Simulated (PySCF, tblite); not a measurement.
# C₂H₃F: protonation, NMR shifts, electronic excitations, part 2 of 3

tblite 0.8.0 and PySCF 2.14.0. Atoms count from 0.

## Step 14: Protonation: wB97X-D3(BJ)/def2-TZVP

This step combines the energies above: geometries from PBE0-D3(BJ)/def2-SVP, zero-point and thermal terms from PBE0-D3(BJ)/def2-SVP.

The job: settings as JSON, then the geometry in Å.

```
{"job": {"kind": "pa", "geom": {"xc": "PBE0", "basis": "def2-SVP", "d3": "d3bj", "grid": 1}, "hess": 1, "level": {"xc": "wB97X", "basis": "def2-TZVP", "d3": "d3bj", "solvents": ["ethanol"]}}, "charge": 0, "multiplicity": 1}
C     -0.698459    -0.086766     0.008870
C      0.607241     0.140516    -0.030316
F      1.511351    -0.824607     0.103701
H     -1.092684    -1.094130     0.156884
H     -1.392444     0.745682    -0.109552
H      1.067252     1.123488    -0.174795
```

Output (the driver's rows laid out field by field):

```text
protonation site by site, wB97X-D3(BJ)/def2-TZVP // PBE0-D3(BJ)/def2-SVP

row 1
  formula                 C2H4F
  charge                  1
  multiplicity            1
  smiles                  CC=[F+]
  kept                    yes
  pieces                  1
  point_group             Cs
  atom                    0
  element                 C
  electronic              747.21
  enthalpy                724.69
  free_energy             696.73
  solution                ethanol 967.16
  share_gas               1.0
  share_solution          ethanol 1.0
```

Run time: 99 s. Hardware: 1 thread of Arm Neoverse N1, shared host; peak memory 0.48 GiB.

Energy given off on adding a proton (kJ/mol, gas phase, 298 K for the thermal columns):

| site | product | electronic | enthalpy | free energy |
| --- | --- | --- | --- | --- |
| C0 | CC=[F+] | 747.2 | 724.7 | 696.7 |

Free energies in a continuum (kJ/mol, same sign; the bare proton is left unsolvated, so these are no solution acidities or basicities): ethanol: C0 967.2.

## Step 15: NMR shifts: GIAO PBE0/pcSseg-1

The job: settings as JSON, then the geometry in Å.

```
{"job": {"kind": "nmr", "xc": "PBE0", "basis": "pcSseg-1", "pop": false}, "charge": 0, "multiplicity": 1}
C     -0.698459    -0.086766     0.008870
C      0.607241     0.140516    -0.030316
F      1.511351    -0.824607     0.103701
H     -1.092684    -1.094130     0.156884
H     -1.392444     0.745682    -0.109552
H      1.067252     1.123488    -0.174795
```

Method: GIAO PBE0/pcSseg-1 NMR shielding, non-relativistic, gas phase.

What it wrote:

```text
coarse grid: 5120 points
cycle   1  E = -177.5554739108  dE =  2.540e-01  |g| = 4.359e-01  |ddm| = 2.004e+00
cycle   2  E = -177.5310070683  dE =  2.447e-02  |g| = 5.749e-01  |ddm| = 5.607e-01
cycle   3  E = -177.5898746760  dE = -5.887e-02  |g| = 5.840e-02  |ddm| = 3.356e-01
cycle   4  E = -177.5906395789  dE = -7.649e-04  |g| = 2.415e-02  |ddm| = 6.194e-02
cycle   5  E = -177.5907607559  dE = -1.212e-04  |g| = 7.697e-03  |ddm| = 1.971e-02
cycle   6  E = -177.5907713996  dE = -1.064e-05  |g| = 2.299e-03  |ddm| = 6.546e-03
cycle   7  E = -177.5907726120  dE = -1.212e-06  |g| = 1.395e-04  |ddm| = 1.467e-03
final grid: 50136 points
cycle   8  E = -177.6146619496  dE = -1.341e-05  |g| = 4.613e-03  |ddm| = 1.161e-02
cycle   9  E = -177.6146605585  dE =  1.391e-06  |g| = 5.614e-03  |ddm| = 6.414e-03
cycle  10  E = -177.6146669951  dE = -6.437e-06  |g| = 8.772e-04  |ddm| = 3.421e-03
cycle  11  E = -177.6146671155  dE = -1.204e-07  |g| = 1.032e-04  |ddm| = 6.254e-04
cycle  12  E = -177.6146671164  dE = -9.204e-10  |g| = 7.080e-05  |ddm| = 1.120e-04
cycle  13  E = -177.6146671177  dE = -1.253e-09  |g| = 1.074e-05  |ddm| = 5.401e-05
cycle  14  E = -177.6146671177  dE = -2.657e-11  |g| = 8.044e-07  |ddm| = 7.059e-06
converged SCF energy = -177.6146671177

GIAO shielding tensors (ppm)
atom      isotropic    diamagn.    paramagn.     s11        s22        s33       span
  0 C       84.264     257.211    -172.947    -24.627    116.111    161.307    185.934
  1 C       20.326     249.984    -229.658    -87.524     67.468     81.035    168.559
  2 F      276.538     472.381    -195.843    172.209    265.710    391.694    219.485
  3 H       26.239      29.874      -3.635     23.514     25.222     29.982      6.469
  4 H       26.675      30.102      -3.427     24.815     26.242     28.967      4.151
  5 H       24.531      29.211      -4.680     22.155     24.504     26.934      4.779
```

Run time: 2.8 s. Hardware: 1 thread of Arm Neoverse N1, shared host.

Shifts follow as δ = σ(reference) − σ, with reference shieldings (ppm) from runs at the same level and on the same kind of geometry: $^{1}$H TMS 31.27, $^{13}$C TMS 184.4, $^{19}$F CFCl3 177.2. The references are single molecules in the gas phase, so shifts against H2O, NH3, PH3, H3PO4 or CFCl3 are not on the usual liquid scales and can be off by tens of ppm.

| atoms | environment | σ (ppm) | δ (ppm) | δ scaled to CDCl3 |
| --- | --- | --- | --- | --- |
| C1 | alkene CH | 20.3 | 164.1 | 158.8 |
| C0 | terminal =CH2 carbon | 84.3 | 100.1 | 96.7 |
| H5 | hydrogen on an alkene CH | 24.53 | 6.74 | 6.60 |
| H3 | hydrogen on a terminal =CH2 carbon | 26.24 | 5.03 | 4.98 |
| H4 | hydrogen on a terminal =CH2 carbon | 26.67 | 4.59 | 4.57 |
| F2 | vinylic fluorine | 276.5 | -99.3 | – |

The scaled column applies a straight-line fit of computed shieldings to shifts measured in CDCl3, and one for carbons that bear F (root-mean-square error 0.21 ppm for H, 2.0 ppm for C).

## Step 16: Electronic excitations: TDDFT CAM-B3LYP/def2-SVPD

The job, as its differences from that of step 15:

```diff
@@ -1,2 +1,2 @@
-{"job": {"kind": "nmr", "xc": "PBE0", "basis": "pcSseg-1", "pop": false}, "charge": 0, "multiplicity": 1}
+{"job": {"kind": "uv", "xc": "CAM-B3LYP", "basis": "def2-SVPD", "nstates": 6, "ntriplets": 0}, "charge": 0, "multiplicity": 1}
 C     -0.698459    -0.086766     0.008870
```

Level: TDDFT CAM-B3LYP/def2-SVPD, vertical, gas phase, core orbitals frozen in the response.

What it wrote:

```text
coarse grid: 5120 points
cycle   1  E = -177.5697572238  dE =  2.593e-01  |g| = 4.233e-01  |ddm| = 2.937e+00
cycle   2  E = -177.5638652501  dE =  5.892e-03  |g| = 4.900e-01  |ddm| = 6.881e-01
cycle   3  E = -177.6050306467  dE = -4.117e-02  |g| = 3.421e-02  |ddm| = 3.468e-01
cycle   4  E = -177.6052385246  dE = -2.079e-04  |g| = 1.251e-02  |ddm| = 4.234e-02
cycle   5  E = -177.6052673199  dE = -2.880e-05  |g| = 7.009e-03  |ddm| = 1.927e-02
cycle   6  E = -177.6052782944  dE = -1.097e-05  |g| = 1.084e-03  |ddm| = 7.066e-03
cycle   7  E = -177.6052786170  dE = -3.226e-07  |g| = 3.584e-04  |ddm| = 1.554e-03
final grid: 50136 points
cycle   8  E = -177.6328008677  dE = -1.197e-05  |g| = 2.408e-03  |ddm| = 2.868e-02
cycle   9  E = -177.6328007979  dE =  6.987e-08  |g| = 2.715e-03  |ddm| = 4.983e-03
cycle  10  E = -177.6328021114  dE = -1.314e-06  |g| = 3.185e-04  |ddm| = 1.929e-03
cycle  11  E = -177.6328021294  dE = -1.800e-08  |g| = 6.860e-05  |ddm| = 3.090e-04
cycle  12  E = -177.6328021305  dE = -1.107e-09  |g| = 1.896e-05  |ddm| = 1.116e-04
cycle  13  E = -177.6328021306  dE = -8.305e-11  |g| = 6.878e-06  |ddm| = 2.438e-05
converged SCF energy = -177.6328021306

Static polarisability (au): isotropic 27.288, principal 20.585 25.704 35.575

Singlet excitations
state   eV       nm        f      main configurations
  1   7.4018    167.5   0.04426   H->L+1 0.96
  2   7.6592    161.9   0.33370   H->L 0.96
  3   8.0715    153.6   0.00748   H->L+2 0.91
  4   8.8117    140.7   0.00262   H->L+3 0.72, H-1->L 0.14
  5   8.9103    139.1   0.00084   H-1->L 0.83, H->L+3 0.11
  6   9.2757    133.7   0.00183   H->L+4 0.79, H->L+3 0.11
```

Run time: 4.7 s. Hardware: 1 thread of Arm Neoverse N1, shared host.

The orbitals next to the gap, with their largest atomic shares:

| orbital | eV | atoms |
| --- | --- | --- |
| HOMO−3 | -14.98 | F2 80 %, C1 15 % |
| HOMO−2 | -13.16 | C0 40 %, H4 20 %, F2 20 % |
| HOMO−1 | -12.25 | F2 42 %, C1 24 %, C0 14 % |
| HOMO | -9.17 | C0 41 %, C1 33 %, F2 16 % |
| LUMO | 1.27 | C1 37 %, C0 34 %, F2 8 % |
| LUMO+1 | 1.60 | C1 34 %, C0 29 %, H4 13 % |
| LUMO+2 | 2.14 | H3 23 %, C0 22 %, H5 18 % |

With each of the 6 states as a Gaussian band of 0.4 eV half-width at 1/e, the curve within the window shown has maxima at 162 nm (ε 15,000), 139 nm (ε 170) L/(mol cm). Beyond the last state computed it falls off for lack of states. The curve at chosen wavelengths:

| nm | ε (L/mol/cm) |
| --- | --- |
| 129 | 47 |
| 131 | 80 |
| 133 | 114 |
| 135 | 143 |
| 137 | 163 |
| 139 | 171 |
| 141 | 170 |
| 144 | 223 |
| 146 | 413 |
| 148 | 908 |
| 150 | 1941 |
| 152 | 3723 |
| 154 | 6286 |
| 156 | 9326 |
| 158 | 12212 |
| 160 | 14214 |
| 162 | 14825 |
| 164 | 13974 |
| 166 | 12006 |
| 169 | 8181 |
| 171 | 5775 |
| 173 | 3817 |
| 175 | 2377 |
| 177 | 1403 |
| 179 | 788 |
| 181 | 423 |

Further results of this job:

| property | computed |
| --- | --- |
| dipole moment (D) | 1.41 |
| polarisability (Å³) | 4.04 |
| HOMO–LUMO gap (eV) | 10.44 |
| −ε(HOMO) (eV) | 9.17 |

## Step 17: NMR shifts (C₂H₄F+): GIAO PBE0/pcSseg-1

The job: settings as JSON, then the geometry in Å.

```
{"job": {"kind": "nmr", "xc": "PBE0", "basis": "pcSseg-1", "pop": false}, "charge": 1, "multiplicity": 1}
C     -0.595278    -0.317552     0.260547
C      0.617733     0.367409    -0.029150
F      1.568270    -0.201899    -0.600192
H     -0.606827    -1.372130    -0.042860
H     -1.415773     0.271833    -0.211772
H      0.809363     1.428323     0.216231
H     -0.813711    -0.172232     1.342524
```

Method: GIAO PBE0/pcSseg-1 NMR shielding, non-relativistic, gas phase.

What it wrote:

```text
coarse grid: 5744 points
cycle   1  E = -177.8114660692  dE =  6.707e-01  |g| = 5.162e-01  |ddm| = 2.082e+00
cycle   2  E = -177.7599821531  dE =  5.148e-02  |g| = 7.722e-01  |ddm| = 6.928e-01
cycle   3  E = -177.8699753564  dE = -1.100e-01  |g| = 9.699e-02  |ddm| = 3.778e-01
cycle   4  E = -177.8711516271  dE = -1.176e-03  |g| = 3.339e-02  |ddm| = 6.357e-02
cycle   5  E = -177.8713643775  dE = -2.128e-04  |g| = 6.049e-03  |ddm| = 2.820e-02
cycle   6  E = -177.8713732781  dE = -8.901e-06  |g| = 1.294e-03  |ddm| = 4.715e-03
final grid: 55512 points
cycle   7  E = -177.8938207056  dE = -1.243e-05  |g| = 5.431e-03  |ddm| = 1.168e-02
cycle   8  E = -177.8938185787  dE =  2.127e-06  |g| = 6.613e-03  |ddm| = 7.006e-03
cycle   9  E = -177.8938275976  dE = -9.019e-06  |g| = 1.381e-03  |ddm| = 3.827e-03
cycle  10  E = -177.8938278797  dE = -2.821e-07  |g| = 7.017e-05  |ddm| = 6.843e-04
cycle  11  E = -177.8938278804  dE = -6.535e-10  |g| = 4.342e-05  |ddm| = 6.446e-05
cycle  12  E = -177.8938278808  dE = -4.437e-10  |g| = 6.746e-06  |ddm| = 3.118e-05
converged SCF energy = -177.8938278808

GIAO shielding tensors (ppm)
atom      isotropic    diamagn.    paramagn.     s11        s22        s33       span
  0 C      138.978     254.916    -115.938     77.863    163.564    175.507     97.643
  1 C      -94.791     251.809    -346.600   -303.907    -61.168     80.700    384.607
  2 F      -89.520     467.875    -557.395   -384.188   -319.326    434.954    819.142
  3 H       26.803      27.320      -0.518     23.266     25.531     31.611      8.345
  4 H       26.363      26.285       0.078     23.411     24.547     31.130      7.719
  5 H       21.281      26.355      -5.074     18.129     20.017     25.696      7.567
  6 H       26.276      26.001       0.275     23.447     24.463     30.918      7.471
```

It took 3.2 s on 1 thread of Arm Neoverse N1, shared host.

The references, computed at this level on geometries of the same kind, shield at (ppm): $^{1}$H TMS 31.27, $^{13}$C TMS 184.4, $^{19}$F CFCl3 177.2. Their shielding less the atom's gives the shift. The references are single molecules in the gas phase, so shifts against H2O, NH3, PH3, H3PO4 or CFCl3 are not on the usual liquid scales and can be off by tens of ppm. Atoms listed in one row are averaged.

| atoms | environment | σ (ppm) | δ (ppm) |
| --- | --- | --- | --- |
| C1 | carbon bonded to C, F, H | -94.8 | 279.2 |
| C0 | carbon bonded to C, 3 H | 139.0 | 45.4 |
| H5 | hydrogen on a carbon bonded to C, F | 21.28 | 9.99 |
| H3, H4, H6 | hydrogen on a carbon bonded to C | 26.48 | 4.79 |
| F2 | fluorine bonded to C | -89.5 | 266.8 |

## Step 18: Electronic excitations (C2H4F+): TDDFT CAM-B3LYP/def2-SVPD

The job, as its differences from that of step 17:

```diff
@@ -1,2 +1,2 @@
-{"job": {"kind": "nmr", "xc": "PBE0", "basis": "pcSseg-1", "pop": false}, "charge": 1, "multiplicity": 1}
+{"job": {"kind": "uv", "xc": "CAM-B3LYP", "basis": "def2-SVPD", "nstates": 6, "ntriplets": 0}, "charge": 1, "multiplicity": 1}
 C     -0.595278    -0.317552     0.260547
```

Method: TDDFT CAM-B3LYP/def2-SVPD, vertical, gas phase, core orbitals frozen in the response.

What it wrote:

```text
coarse grid: 5744 points
cycle   1  E = -177.8040521561  dE =  7.170e-01  |g| = 5.586e-01  |ddm| = 3.016e+00
cycle   2  E = -177.8019076172  dE =  2.145e-03  |g| = 6.550e-01  |ddm| = 1.089e+00
cycle   3  E = -177.8793679072  dE = -7.746e-02  |g| = 1.050e-01  |ddm| = 5.786e-01
cycle   4  E = -177.8809960080  dE = -1.628e-03  |g| = 2.438e-02  |ddm| = 9.138e-02
cycle   5  E = -177.8811103885  dE = -1.144e-04  |g| = 5.469e-03  |ddm| = 3.485e-02
cycle   6  E = -177.8811178910  dE = -7.502e-06  |g| = 1.342e-03  |ddm| = 9.218e-03
final grid: 55512 points
cycle   7  E = -177.9074827380  dE = -1.315e-05  |g| = 3.067e-03  |ddm| = 2.219e-02
cycle   8  E = -177.9074828553  dE = -1.173e-07  |g| = 3.181e-03  |ddm| = 6.743e-03
cycle   9  E = -177.9074848597  dE = -2.004e-06  |g| = 5.569e-04  |ddm| = 2.957e-03
cycle  10  E = -177.9074849070  dE = -4.733e-08  |g| = 7.376e-05  |ddm| = 4.261e-04
cycle  11  E = -177.9074849086  dE = -1.510e-09  |g| = 3.054e-05  |ddm| = 1.245e-04
cycle  12  E = -177.9074849088  dE = -2.294e-10  |g| = 4.304e-06  |ddm| = 3.775e-05
converged SCF energy = -177.9074849088

Static polarisability (au): isotropic 22.897, principal 18.318 21.598 28.775

Singlet excitations
state   eV       nm        f      main configurations
  1   5.8600    211.6   0.00006   H->L 0.84, H-2->L 0.15
  2   6.9061    179.5   0.00596   H-2->L 0.83, H->L 0.15
  3   7.8965    157.0   0.22589   H-1->L 0.97
  4   9.7564    127.1   0.01428   H-3->L 0.95
  5  11.2353    110.4   0.00206   H-5->L 0.99
  6  11.4947    107.9   0.05018   H-4->L 0.94
```

Run time: 5.8 s. Hardware: 1 thread of Arm Neoverse N1, shared host.

Frontier orbitals and where they lie:

| orbital | eV | atoms |
| --- | --- | --- |
| HOMO−3 | -23.29 | F2 31 %, C0 27 %, C1 19 % |
| HOMO−2 | -20.21 | C0 39 %, F2 24 %, H6 10 % |
| HOMO−1 | -20.09 | C0 45 %, H4 17 %, H6 15 % |
| HOMO | -19.83 | C0 28 %, C1 23 %, F2 20 % |
| LUMO | -8.87 | C1 54 %, F2 20 %, C0 12 % |
| LUMO+1 | -3.88 | C1 39 %, C0 22 %, H5 12 % |
| LUMO+2 | -2.90 | H5 24 %, C0 22 %, H3 18 % |

With each of the 6 states as a Gaussian band of 0.4 eV half-width at 1/e, the curve within the window shown has maxima at 157 nm (ε 9,100), 127 nm (ε 580), 108 nm (ε 2,100) L/(mol cm). Beyond the last state computed it falls off for lack of states. The curve at chosen wavelengths:

(nm, ε (L/mol/cm)): (105, 1169), (110, 1520), (115, 99), (121, 137), (126, 559), (131, 329), (136, 43), (141, 67), (147, 1570), (152, 6111), (157, 9145), (162, 6221), (167, 2245), (173, 474), (178, 275), (183, 219), (188, 130), (193, 55), (199, 15), (204, 5), (209, 3), (214, 2), (219, 2), (225, 1), (230, 1), (235, 0)

Ground-state properties from the same run:

| property | computed |
| --- | --- |
| polarisability (Å³) | 3.39 |
| HOMO–LUMO gap (eV) | 10.96 |
| −ε(HOMO) (eV) | 19.83 |

## Step 19: Spectra of the species

The job: settings as JSON, then the geometry in Å.

```
{"job": {"kind": "pa", "geom": {"xc": "PBE0", "basis": "def2-SVP", "d3": "d3bj", "grid": 1}, "hess": 1, "level": {"xc": "wB97X", "basis": "def2-TZVP", "d3": "d3bj", "solvents": ["ethanol"]}, "spectra": true}, "charge": 0, "multiplicity": 1}
C     -0.698459    -0.086766     0.008870
C      0.607241     0.140516    -0.030316
F      1.511351    -0.824607     0.103701
H     -1.092684    -1.094130     0.156884
H     -1.392444     0.745682    -0.109552
H      1.067252     1.123488    -0.174795
```

What it wrote:

```text
nmr C=CF +0: GIAO PBE0/pcSseg-1 NMR shielding, non-relativistic, gas phase
uv C=CF +0: TDDFT CAM-B3LYP/def2-SVPD, vertical, gas phase, core orbitals frozen in the response
nmr CC=[F+] +1: GIAO PBE0/pcSseg-1 NMR shielding, non-relativistic, gas phase
uv CC=[F+] +1: TDDFT CAM-B3LYP/def2-SVPD, vertical, gas phase, core orbitals frozen in the response
```

It took 17 s on 1 thread of Arm Neoverse N1, shared host.

This step only lists the spectra that were run on the species above.

## Step 20: Single point (C₂H₃F): PBE0-D3(BJ)/def2-TZVP

Geometry: PBE0-D3(BJ)/def2-SVP.

The job: settings as JSON, then the geometry in Å.

```
{"job": {"kind": "sp", "xc": "PBE0", "basis": "def2-TZVP", "d3": "d3bj", "grid": 1}, "charge": 0, "multiplicity": 1}
C     -0.698459    -0.086766     0.008870
C      0.607241     0.140516    -0.030316
F      1.511351    -0.824607     0.103701
H     -1.092684    -1.094130     0.156884
H     -1.392444     0.745682    -0.109552
H      1.067252     1.123488    -0.174795
```

What it wrote:

```text
final grid: 23080 points
cycle   1  E = -177.6706981950  dE =  2.547e-01  |g| = 4.505e-01  |ddm| = 1.773e+00
cycle   2  E = -177.6437495195  dE =  2.695e-02  |g| = 6.055e-01  |ddm| = 6.388e-01
cycle   3  E = -177.7066531231  dE = -6.290e-02  |g| = 5.805e-02  |ddm| = 3.749e-01
cycle   4  E = -177.7073672188  dE = -7.141e-04  |g| = 2.234e-02  |ddm| = 5.355e-02
cycle   5  E = -177.7074788105  dE = -1.116e-04  |g| = 6.859e-03  |ddm| = 1.766e-02
cycle   6  E = -177.7074860083  dE = -7.198e-06  |g| = 2.961e-03  |ddm| = 6.340e-03
cycle   7  E = -177.7074879670  dE = -1.959e-06  |g| = 1.618e-04  |ddm| = 1.671e-03
cycle   8  E = -177.7074879733  dE = -6.348e-09  |g| = 4.030e-05  |ddm| = 1.392e-04
converged SCF energy = -177.7074879733
```

Run time: 1.5 s. Hardware: 1 thread of Arm Neoverse N1, shared host.

## Step 21: Single point (C₂H₄F+): PBE0-D3(BJ)/def2-TZVP

Geometry: PBE0-D3(BJ)/def2-SVP.

The job: settings as JSON, then the geometry in Å.

```
{"job": {"kind": "sp", "xc": "PBE0", "basis": "def2-TZVP", "d3": "d3bj", "grid": 1}, "charge": 1, "multiplicity": 1}
C     -0.595278    -0.317552     0.260547
C      0.617733     0.367409    -0.029150
F      1.568270    -0.201899    -0.600192
H     -0.606827    -1.372130    -0.042860
H     -1.415773     0.271833    -0.211772
H      0.809363     1.428323     0.216231
H     -0.813711    -0.172232     1.342524
```

What it wrote:

```text
final grid: 25552 points
cycle   1  E = -177.9297188352  dE =  6.657e-01  |g| = 5.242e-01  |ddm| = 1.828e+00
cycle   2  E = -177.8733670511  dE =  5.635e-02  |g| = 8.009e-01  |ddm| = 6.786e-01
cycle   3  E = -177.9884170287  dE = -1.150e-01  |g| = 9.904e-02  |ddm| = 3.599e-01
cycle   4  E = -177.9896348036  dE = -1.218e-03  |g| = 3.524e-02  |ddm| = 6.052e-02
cycle   5  E = -177.9898700066  dE = -2.352e-04  |g| = 6.212e-03  |ddm| = 2.582e-02
cycle   6  E = -177.9898793365  dE = -9.330e-06  |g| = 1.148e-03  |ddm| = 4.072e-03
cycle   7  E = -177.9898796254  dE = -2.889e-07  |g| = 3.102e-04  |ddm| = 8.317e-04
cycle   8  E = -177.9898796491  dE = -2.367e-08  |g| = 3.242e-05  |ddm| = 2.492e-04
cycle   9  E = -177.9898796493  dE = -2.330e-10  |g| = 6.623e-06  |ddm| = 2.356e-05
converged SCF energy = -177.9898796493
```

Wall time 1.9 s (1 thread of Arm Neoverse N1, shared host).

## Step 22: Single point (C2H3F): PBE0-D3(BJ)/def2-TZVP in water

Geometry: PBE0-D3(BJ)/def2-SVP.

The job: settings as JSON, then the geometry in Å.

```
{"job": {"kind": "sp", "xc": "PBE0", "basis": "def2-TZVP", "d3": "d3bj", "grid": 1, "solvent": "water"}, "charge": 0, "multiplicity": 1}
C     -0.698459    -0.086766     0.008870
C      0.607241     0.140516    -0.030316
F      1.511351    -0.824607     0.103701
H     -1.092684    -1.094130     0.156884
H     -1.392444     0.745682    -0.109552
H      1.067252     1.123488    -0.174795
```

What it wrote:

```text
final grid: 23080 points
cycle   1  E = -177.7111038584  dE = -3.425e-04  |g| = 1.553e-02  |ddm| = 1.028e-01
cycle   2  E = -177.7110872096  dE =  1.665e-05  |g| = 2.066e-02  |ddm| = 2.700e-02
cycle   3  E = -177.7111502904  dE = -6.308e-05  |g| = 2.097e-03  |ddm| = 1.332e-02
cycle   4  E = -177.7111511388  dE = -8.484e-07  |g| = 8.299e-04  |ddm| = 1.954e-03
cycle   5  E = -177.7111513004  dE = -1.615e-07  |g| = 2.224e-04  |ddm| = 7.417e-04
cycle   6  E = -177.7111513103  dE = -9.976e-09  |g| = 1.105e-04  |ddm| = 2.201e-04
cycle   7  E = -177.7111513129  dE = -2.608e-09  |g| = 8.232e-06  |ddm| = 6.645e-05
converged SCF energy = -177.7111513129
```

It took 1.6 s on 1 thread of Arm Neoverse N1, shared host.

## Step 23: Single point (C₂H₄F+): PBE0-D3(BJ)/def2-TZVP in water

Geometry: PBE0-D3(BJ)/def2-SVP.

The job: settings as JSON, then the geometry in Å.

```
{"job": {"kind": "sp", "xc": "PBE0", "basis": "def2-TZVP", "d3": "d3bj", "grid": 1, "solvent": "water"}, "charge": 1, "multiplicity": 1}
C     -0.595278    -0.317552     0.260547
C      0.617733     0.367409    -0.029150
F      1.568270    -0.201899    -0.600192
H     -0.606827    -1.372130    -0.042860
H     -1.415773     0.271833    -0.211772
H      0.809363     1.428323     0.216231
H     -0.813711    -0.172232     1.342524
```

What it wrote:

```text
final grid: 25552 points
cycle   1  E = -178.0990026627  dE = -4.247e-04  |g| = 3.590e-02  |ddm| = 1.193e-01
cycle   2  E = -178.0987020678  dE =  3.006e-04  |g| = 5.845e-02  |ddm| = 4.156e-02
cycle   3  E = -178.0992230104  dE = -5.209e-04  |g| = 2.535e-03  |ddm| = 2.365e-02
cycle   4  E = -178.0992242230  dE = -1.213e-06  |g| = 7.968e-04  |ddm| = 2.092e-03
cycle   5  E = -178.0992243644  dE = -1.414e-07  |g| = 1.933e-04  |ddm| = 6.129e-04
cycle   6  E = -178.0992243727  dE = -8.276e-09  |g| = 6.315e-05  |ddm| = 1.666e-04
converged SCF energy = -178.0992243727
```

Wall time 1.6 s (1 thread of Arm Neoverse N1, shared host).

[end of part 2 of 3]
